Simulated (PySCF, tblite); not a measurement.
# C₃H₆NP: metal-cation adducts

Wanted: metal-cation adducts for C₃H₆NP (`N#CCCP`).

Programs: tblite 0.8.0 and PySCF 2.14.0, with routines of our own; each step states its level. All values are computed. Atoms count from 0.

## 1. The system as given

11 atoms, charge 0, multiplicity 1; geometry from: start built from the parent or by distance geometry.

## 2. Optimising the geometry with GFN2-xTB

Job settings and geometry (Å):

```
{"job": {"kind": "relax", "xc": "GFN2-xTB", "basis": "xTB"}, "charge": 0, "multiplicity": 1}
N      3.097300    -0.658000     0.227200
C      1.948000    -0.540100    -0.065400
C      0.555300    -0.424300    -0.385100
C     -0.179700     0.496200     0.594900
P     -1.980500     0.683600     0.243200
H      0.064700    -1.412900    -0.417300
H      0.448500     0.000400    -1.412200
H     -0.075400     0.077100     1.631900
H      0.294900     1.468400     0.632000
H     -2.304800    -0.681600     0.048500
H     -1.857500     0.996600    -1.149700
```

Run with:

```sh
> OMP_NUM_THREADS=1 python redox_run.py task.json out
```

One launch serves the whole session: the jobs run in the order shown.

Standard output:

```text
step      E/eV     max force
  0    -404.36447    5.395
  1    -403.58644   21.002
  2    -404.52861    2.049
  3    -404.55069    0.841
  4    -404.56517    0.675
  5    -404.57142    0.675
  6    -404.57939    0.287
  7    -404.58067    0.095
  8    -404.58124    0.099
  9    -404.58148    0.075
 10    -404.58167    0.038
 11    -404.58177    0.039
 12    -404.58187    0.047
 13    -404.58196    0.037
 14    -404.58204    0.024
 15    -404.58211    0.025
 16    -404.58217    0.026
 17    -404.58222    0.022
 18    -404.58227    0.020
 19    -404.58229    0.012
 20    -404.58231    0.013
 21    -404.58233    0.013
 22    -404.58235    0.009
```

Relaxation path: (the energy doesn't fall at every step)

| step | energy from step 0 (eV) | largest force (eV/Å) |
| --- | --- | --- |
| 0 | 0.0000 | 5.3955 |
| 1 | 0.7780 | 21.0018 |
| 2 | -0.1641 | 2.0490 |
| 3 | -0.1862 | 0.8412 |
| 4 | -0.2007 | 0.6755 |
| 5 | -0.2070 | 0.6745 |
| 6 | -0.2149 | 0.2868 |
| 7 | -0.2162 | 0.0952 |
| 8 | -0.2168 | 0.0987 |
| 9 | -0.2170 | 0.0748 |
| 10 | -0.2172 | 0.0376 |
| 11 | -0.2173 | 0.0388 |
| 12 | -0.2174 | 0.0470 |
| 13 | -0.2175 | 0.0367 |
| 14 | -0.2176 | 0.0244 |
| 15 | -0.2176 | 0.0253 |
| 16 | -0.2177 | 0.0260 |
| 17 | -0.2178 | 0.0222 |
| 18 | -0.2178 | 0.0196 |
| 19 | -0.2178 | 0.0121 |
| 20 | -0.2178 | 0.0135 |
| 21 | -0.2179 | 0.0130 |
| 22 | -0.2179 | 0.0091 |

Distances of close pairs at the start and the end, largest changes first:

| bond | before (Å) | after (Å) | change (Å) |
| --- | --- | --- | --- |
| N0–C1 | 1.192 | 1.143 | -0.049 |
| P4–H10 | 1.433 | 1.396 | -0.037 |
| C3–H7 | 1.123 | 1.094 | -0.029 |
| C2–H6 | 1.117 | 1.095 | -0.022 |
| P4–H9 | 1.417 | 1.396 | -0.020 |
| C3–P4 | 1.844 | 1.862 | +0.018 |
| C3–H8 | 1.082 | 1.094 | +0.012 |
| C2–H5 | 1.104 | 1.095 | -0.009 |

The next job starts from the end point, and lists it.

## 3. Vibrational analysis with GFN2-xTB

Job settings and geometry (Å):

```
{"job": {"kind": "ir", "xc": "GFN2-xTB", "basis": "xTB"}, "charge": 0, "multiplicity": 1}
N      3.034505    -0.637691     0.226312
C      1.932708    -0.550036    -0.064306
C      0.538542    -0.422522    -0.405551
C     -0.175174     0.480635     0.604960
P     -1.990253     0.708392     0.257364
H      0.089831    -1.421116    -0.412175
H      0.464765    -0.003432    -1.414121
H     -0.082502     0.068440     1.614266
H      0.284969     1.473281     0.619039
H     -2.252439    -0.644041     0.030428
H     -1.834103     0.953431    -1.108143
```

Standard output:

```text
mode    cm-1     km/mol
  1      67.9      5.39
  2     142.2     10.18
  3     199.1     11.22
  4     271.6      1.11
  5     385.7      2.48
  6     500.3      6.42
  7     673.0      2.26
  8     736.7     13.02
  9     818.2     11.50
 10     862.7      1.34
 11     986.3      0.07
 12     990.2     15.83
 13    1052.1      0.33
 14    1104.8      7.08
 15    1146.6     14.06
 16    1216.0      2.92
 17    1228.0      0.07
 18    1300.7     12.98
 19    1423.6      4.99
 20    1447.8      1.47
 21    2252.5    122.23
 22    2323.8    182.83
 23    2413.2    212.32
 24    2939.8      0.77
 25    2952.2     20.95
 26    2953.8      8.48
 27    2966.3     10.40
ZPE 211.470  H(298)-E 230.804  G(298)-E 132.678 kJ/mol  S 329.12 J/(mol K)
```

The strongest bands and the atoms that carry them (share of the mass-weighted mode):

| cm⁻¹ | km/mol | atoms |
| --- | --- | --- |
| 737 | 13.0 | C3 44 %, P4 26 % |
| 990 | 15.8 | C2 44 %, N0 19 % |
| 1147 | 14.1 | H9 48 %, H10 48 % |
| 1301 | 13.0 | C2 24 %, H5 19 %, H6 19 %, H7 13 % |
| 2252 | 122.2 | H9 49 %, H10 48 % |
| 2324 | 182.8 | H10 49 %, H9 48 % |
| 2413 | 212.3 | C1 60 %, N0 39 % |
| 2952 | 20.9 | H7 35 %, H8 31 %, H5 20 % |

## 4. Geometry optimisation at PBE0-D3(BJ)/def2-SVP

The job, as its differences from that of step 3:

```diff
@@ -1,2 +1,2 @@
-{"job": {"kind": "ir", "xc": "GFN2-xTB", "basis": "xTB"}, "charge": 0, "multiplicity": 1}
+{"job": {"xc": "PBE0", "basis": "def2-SVP", "d3": "d3bj", "grid": 1, "kind": "geom"}, "charge": 0, "multiplicity": 1}
 N      3.034505    -0.637691     0.226312
```

Standard output:

```text
step   0  E = -513.44142792  max force = 0.036224
step   1  E = -513.44382439  max force = 0.003880
step   2  E = -513.44390472  max force = 0.000416
step   3  E = -513.44390805  max force = 0.000086
optimisation converged
```

Wall time 28 s (1 thread of Intel Xeon at 2.70GHz, shared host).

Relaxation path:

| step | energy from step 0 (eV) | largest force component (eV/Å) |
| --- | --- | --- |
| 0 | 0.0000 | 1.8627 |
| 1 | -0.0652 | 0.1995 |
| 2 | -0.0674 | 0.0214 |
| 3 | -0.0675 | 0.0044 |

Close pairs (by a distance rule), those that changed most:

| bond | before (Å) | after (Å) | change (Å) |
| --- | --- | --- | --- |
| P4–H10 | 1.396 | 1.430 | +0.034 |
| P4–H9 | 1.396 | 1.430 | +0.034 |
| C1–C2 | 1.441 | 1.460 | +0.019 |
| N0–C1 | 1.143 | 1.157 | +0.014 |
| C2–H6 | 1.095 | 1.102 | +0.008 |
| C3–H7 | 1.094 | 1.102 | +0.008 |
| C3–H8 | 1.094 | 1.102 | +0.008 |
| C2–H5 | 1.095 | 1.102 | +0.008 |

The next job starts from the end point, and lists it.

| at the end point | value |
| --- | --- |
| point group (found at 0.08 Å tolerance) | Cs |
| rotational constants (GHz, main isotopes) | 22.764, 1.440, 1.394 |
| dipole moment (D) | 3.10 |

## 5. Single point (C3H6NP): PBE0-D3(BJ)/def2-TZVP

Geometry: PBE0-D3(BJ)/def2-SVP.

Job settings and geometry (Å):

```
{"job": {"kind": "sp", "xc": "PBE0", "basis": "def2-TZVP", "d3": "d3bj", "grid": 2}, "charge": 0, "multiplicity": 1}
N      3.097198    -0.634963     0.250689
C      1.981067    -0.548988    -0.042931
C      0.567739    -0.418487    -0.383811
C     -0.195137     0.477016     0.592907
P     -2.009451     0.704895     0.242228
H      0.124060    -1.427302    -0.409433
H      0.495127    -0.020603    -1.409303
H     -0.113063     0.080673     1.617711
H      0.255799     1.481942     0.621371
H     -2.314984    -0.674531     0.019756
H     -1.880362     0.980292    -1.155325
```

Standard output:

```text
coarse grid: 9664 points
cycle   1  E = -513.7141978700  dE =  3.632e-01  |g| = 4.280e-01  |ddm| = 2.513e+00
cycle   2  E = -513.5756498350  dE =  1.385e-01  |g| = 9.085e-01  |ddm| = 1.552e+00
cycle   3  E = -513.7572049431  dE = -1.816e-01  |g| = 9.699e-02  |ddm| = 1.086e+00
cycle   4  E = -513.7590220150  dE = -1.817e-03  |g| = 4.488e-02  |ddm| = 1.050e-01
cycle   5  E = -513.7595110531  dE = -4.890e-04  |g| = 9.977e-03  |ddm| = 4.248e-02
cycle   6  E = -513.7595370956  dE = -2.604e-05  |g| = 1.882e-03  |ddm| = 1.054e-02
cycle   7  E = -513.7595377766  dE = -6.810e-07  |g| = 3.495e-04  |ddm| = 2.925e-03
final grid: 88776 points
cycle   8  E = -513.7514884265  dE = -4.048e-05  |g| = 6.623e-03  |ddm| = 6.155e-02
cycle   9  E = -513.7514842018  dE =  4.225e-06  |g| = 7.551e-03  |ddm| = 1.212e-02
cycle  10  E = -513.7514981720  dE = -1.397e-05  |g| = 9.698e-04  |ddm| = 6.487e-03
cycle  11  E = -513.7514983546  dE = -1.826e-07  |g| = 4.927e-04  |ddm| = 1.271e-03
cycle  12  E = -513.7514983996  dE = -4.492e-08  |g| = 1.714e-04  |ddm| = 4.697e-04
cycle  13  E = -513.7514984059  dE = -6.350e-09  |g| = 3.108e-05  |ddm| = 1.149e-04
converged SCF energy = -513.7514984059
```

Run time: 19 s. Hardware: 1 thread of Intel Xeon at 2.70GHz, shared host.

## 6. Relaxing the molecule with GFN2-xTB

This step treats C3H6CuNP+, `N#CCCP.[Cu+]`.

Job settings and geometry (Å):

```
{"job": {"kind": "relax", "xc": "GFN2-xTB", "basis": "xTB"}, "charge": 1, "multiplicity": 1}
N      3.113400    -0.641100     0.245400
C      1.970300    -0.540300    -0.065900
C      0.585200    -0.426100    -0.380600
C     -0.197600     0.491600     0.572300
P     -2.012700     0.701100     0.253600
H      0.113100    -1.429000    -0.418200
H      0.495500    -0.014800    -1.420300
H     -0.101600     0.089700     1.622700
H      0.264800     1.475100     0.620100
H     -2.324300    -0.677200     0.025100
H     -1.887300     0.976300    -1.162200
Cu     5.170400    -0.888400     0.636900
```

Standard output:

```text
step      E/eV     max force
  0    -498.96593    3.448
  1    -498.80565   10.164
  2    -499.11896    1.087
  3    -499.14688    1.032
  4    -499.23523    0.884
  5    -499.26327    0.673
  6    -499.28736    0.232
  7    -499.29034    0.166
  8    -499.29447    0.202
  9    -499.29778    0.169
 10    -499.29999    0.111
 11    -499.30129    0.122
 12    -499.30273    0.120
 13    -499.30477    0.140
 14    -499.30708    0.154
 15    -499.30897    0.145
 16    -499.31036    0.097
 17    -499.31149    0.116
 18    -499.31232    0.100
 19    -499.31275    0.047
 20    -499.31294    0.035
 21    -499.31306    0.034
 22    -499.31322    0.039
 23    -499.31341    0.046
 24    -499.31362    0.045
 25    -499.31386    0.042
 26    -499.31413    0.043
 27    -499.31443    0.055
 28    -499.31479    0.060
 29    -499.31519    0.064
 30    -499.31560    0.063
 31    -499.31593    0.043
 32    -499.31619    0.045
 33    -499.31643    0.043
 34    -499.31669    0.061
 35    -499.31694    0.051
 36    -499.31710    0.036
 37    -499.31717    0.021
 38    -499.31722    0.023
 39    -499.31731    0.037
 40    -499.31745    0.043
 41    -499.31761    0.045
 42    -499.31773    0.027
 43    -499.31782    0.025
 44    -499.31790    0.031
 45    -499.31799    0.034
 46    -499.31806    0.027
 47    -499.31809    0.013
 48    -499.31810    0.010
 49    -499.31811    0.008
```

Step by step: (not every step is listed) (the energy doesn't fall at every step)

| step | energy from step 0 (eV) | largest force (eV/Å) |
| --- | --- | --- |
| 0 | 0.0000 | 3.4482 |
| 1 | 0.1603 | 10.1640 |
| 2 | -0.1530 | 1.0870 |
| 3 | -0.1809 | 1.0319 |
| 4 | -0.2693 | 0.8840 |
| 5 | -0.2973 | 0.6735 |
| 6 | -0.3214 | 0.2319 |
| 7 | -0.3244 | 0.1660 |
| 8 | -0.3285 | 0.2020 |
| 11 | -0.3354 | 0.1221 |
| 14 | -0.3411 | 0.1542 |
| 17 | -0.3456 | 0.1156 |
| 20 | -0.3470 | 0.0353 |
| 23 | -0.3475 | 0.0462 |
| 26 | -0.3482 | 0.0427 |
| 29 | -0.3493 | 0.0638 |
| 32 | -0.3503 | 0.0447 |
| 35 | -0.3510 | 0.0514 |
| 38 | -0.3513 | 0.0231 |
| 41 | -0.3517 | 0.0448 |
| 44 | -0.3520 | 0.0314 |
| 45 | -0.3521 | 0.0344 |
| 46 | -0.3521 | 0.0269 |
| 47 | -0.3522 | 0.0133 |
| 48 | -0.3522 | 0.0102 |
| 49 | -0.3522 | 0.0085 |

Close pairs (by a distance rule), those that changed most:

| bond | before (Å) | after (Å) | change (Å) |
| --- | --- | --- | --- |
| N0–Cu11 | 2.108 | 1.870 | -0.238 |
| P4–H10 | 1.448 | 1.398 | -0.050 |
| C3–H7 | 1.129 | 1.092 | -0.037 |
| N0–C1 | 1.189 | 1.153 | -0.036 |
| P4–H9 | 1.431 | 1.397 | -0.034 |
| C2–H6 | 1.122 | 1.095 | -0.027 |
| C3–P4 | 1.855 | 1.878 | +0.023 |
| C1–C2 | 1.425 | 1.408 | -0.017 |

The end geometry stands in the next job.

## 7. Harmonic vibrations with GFN2-xTB

Job settings and geometry (Å):

```
{"job": {"kind": "ir", "xc": "GFN2-xTB", "basis": "xTB"}, "charge": 1, "multiplicity": 1}
N      3.029674    -0.627175     0.221016
C      1.930621    -0.583345    -0.124146
C      0.565621    -0.456198    -0.446473
C     -0.114122     0.462299     0.593176
P     -1.948362     0.714412     0.278704
H      0.102300    -1.448333    -0.445137
H      0.469547    -0.036042    -1.453030
H     -0.001999     0.040912     1.594104
H      0.362399     1.444559     0.593273
H     -2.222377    -0.638164     0.058956
H     -1.805749     0.966472    -1.088552
Cu     4.821662    -0.722479     0.746937
```

Standard output:

```text
mode    cm-1     km/mol
  1      46.3      0.83
  2      51.8      3.48
  3     114.2     19.34
  4     152.6     13.94
  5     198.3      2.95
  6     202.9     11.84
  7     323.2      1.15
  8     363.2      1.65
  9     488.6     10.39
 10     671.1      3.36
 11     704.8     19.36
 12     798.0     21.51
 13     859.6      6.70
 14     965.6      0.58
 15     997.2      4.15
 16    1039.4     16.89
 17    1067.9     12.37
 18    1135.4     17.52
 19    1197.4     32.02
 20    1201.5      2.00
 21    1260.7     25.17
 22    1359.8     33.78
 23    1440.8      6.07
 24    2255.4     89.51
 25    2321.0    151.26
 26    2350.3    757.87
 27    2936.2      6.09
 28    2948.6      3.65
 29    2983.8      2.95
 30    2994.0      5.45
ZPE 211.917  H(298)-E 236.829  G(298)-E 122.107 kJ/mol  S 384.78 J/(mol K)
```

Which atoms move in the most intense modes:

| cm⁻¹ | km/mol | atoms |
| --- | --- | --- |
| 705 | 19.4 | C3 48 %, P4 26 % |
| 798 | 21.5 | H5 19 %, H6 19 %, H9 15 %, H10 15 % |
| 1197 | 32.0 | C2 19 %, H7 18 %, H5 17 %, H8 17 % |
| 1261 | 25.2 | H7 22 %, H8 22 %, C2 15 %, H6 13 % |
| 1360 | 33.8 | H5 44 %, H6 44 %, C2 11 % |
| 2255 | 89.5 | H10 49 %, H9 48 % |
| 2321 | 151.3 | H9 49 %, H10 48 % |
| 2350 | 757.9 | C1 60 %, N0 39 % |

## 8. Optimising the geometry at PBE0-D3(BJ)/def2-SVP

This step treats C₃H₆CuNP+, `N#CCCP.[Cu+]`.

The job, as its differences from that of step 7:

```diff
@@ -1,2 +1,2 @@
-{"job": {"kind": "ir", "xc": "GFN2-xTB", "basis": "xTB"}, "charge": 1, "multiplicity": 1}
+{"job": {"xc": "PBE0", "basis": "def2-SVP", "d3": "d3bj", "grid": 1, "kind": "geom"}, "charge": 1, "multiplicity": 1}
 N      3.029674    -0.627175     0.221016
```

Standard output:

```text
step   0  E = -2153.26254183  max force = 0.022367
step   1  E = -2153.26541440  max force = 0.003620
step   2  E = -2153.26550129  max force = 0.000420
step   3  E = -2153.26550372  max force = 0.000097
optimisation converged
```

Run time: 49 s. Hardware: 1 thread of Intel Xeon at 2.70GHz, shared host.

The steps of the relaxation:

| step | energy from step 0 (eV) | largest force component (eV/Å) |
| --- | --- | --- |
| 0 | 0.0000 | 1.1502 |
| 1 | -0.0782 | 0.1861 |
| 2 | -0.0805 | 0.0216 |
| 3 | -0.0806 | 0.0050 |

Distances of close pairs at the start and the end, largest changes first:

| bond | before (Å) | after (Å) | change (Å) |
| --- | --- | --- | --- |
| C1–C2 | 1.408 | 1.450 | +0.042 |
| P4–H9 | 1.397 | 1.429 | +0.031 |
| P4–H10 | 1.398 | 1.429 | +0.031 |
| C2–C3 | 1.545 | 1.535 | -0.010 |
| C3–H8 | 1.092 | 1.101 | +0.010 |
| C3–H7 | 1.092 | 1.101 | +0.010 |
| C3–P4 | 1.878 | 1.869 | -0.009 |
| C2–H6 | 1.095 | 1.103 | +0.008 |

The next job starts from the end point, and lists it.

| at the end point | value |
| --- | --- |
| point group (found at 0.08 Å tolerance) | Cs |
| rotational constants (GHz, main isotopes) | 16.689, 0.410, 0.404 |

## 9. Single point (C3H6CuNP+): PBE0-D3(BJ)/def2-TZVP

Geometry: PBE0-D3(BJ)/def2-SVP.

Job settings and geometry (Å):

```
{"job": {"kind": "sp", "xc": "PBE0", "basis": "def2-TZVP", "d3": "d3bj", "grid": 2}, "charge": 1, "multiplicity": 1}
N      3.105098    -0.647463     0.210059
C      1.988842    -0.565337    -0.079623
C      0.580936    -0.428388    -0.399268
C     -0.164702     0.475007     0.593131
P     -1.988271     0.704163     0.251459
H      0.150186    -1.444000    -0.420810
H      0.516049    -0.035404    -1.428257
H     -0.076796     0.073227     1.614755
H      0.288237     1.478708     0.609871
H     -2.283288    -0.677595     0.038341
H     -1.853496     0.980418    -1.143966
Cu     4.915177    -0.799016     0.658990
```

Standard output:

```text
coarse grid: 49344 points
cycle   1  E = -2151.4458796999  dE =  2.652e+00  |g| = 4.964e+00  |ddm| = 3.168e+00
cycle   2  E = -2135.5899069543  dE =  1.586e+01  |g| = 9.709e+00  |ddm| = 8.500e+00
cycle   3  E = -2143.5284331702  dE = -7.939e+00  |g| = 4.454e+00  |ddm| = 9.431e+00
cycle   4  E = -2150.7447593758  dE = -7.216e+00  |g| = 3.905e+00  |ddm| = 7.133e+00
cycle   5  E = -2152.0682628333  dE = -1.324e+00  |g| = 2.430e+00  |ddm| = 2.968e+00
cycle   6  E = -2153.6353046498  dE = -1.567e+00  |g| = 1.162e+00  |ddm| = 3.923e+00
cycle   7  E = -2153.7945723658  dE = -1.593e-01  |g| = 2.702e-01  |ddm| = 9.541e-01
cycle   8  E = -2153.8003961870  dE = -5.824e-03  |g| = 1.956e-01  |ddm| = 4.140e-01
cycle   9  E = -2153.8084537278  dE = -8.058e-03  |g| = 7.756e-02  |ddm| = 1.283e-01
cycle  10  E = -2153.8092044554  dE = -7.507e-04  |g| = 1.723e-02  |ddm| = 5.721e-02
cycle  11  E = -2153.8092665385  dE = -6.208e-05  |g| = 1.042e-02  |ddm| = 1.887e-02
cycle  12  E = -2153.8092970203  dE = -3.048e-05  |g| = 2.928e-03  |ddm| = 1.550e-02
cycle  13  E = -2153.8092995665  dE = -2.546e-06  |g| = 8.245e-04  |ddm| = 4.709e-03
final grid: 101816 points
cycle  14  E = -2153.8093143715  dE =  1.517e-07  |g| = 1.420e-03  |ddm| = 4.362e-03
cycle  15  E = -2153.8093131927  dE =  1.179e-06  |g| = 3.108e-03  |ddm| = 2.119e-03
cycle  16  E = -2153.8093147164  dE = -1.524e-06  |g| = 3.068e-04  |ddm| = 1.338e-03
cycle  17  E = -2153.8093147329  dE = -1.648e-08  |g| = 5.583e-05  |ddm| = 1.817e-04
cycle  18  E = -2153.8093147334  dE = -4.661e-10  |g| = 2.014e-05  |ddm| = 3.439e-05
converged SCF energy = -2153.8093147334
```

Wall time 32 s (1 thread of Intel Xeon at 2.70GHz, shared host); peak memory 0.78 GiB.

[end of part 1 of 4]
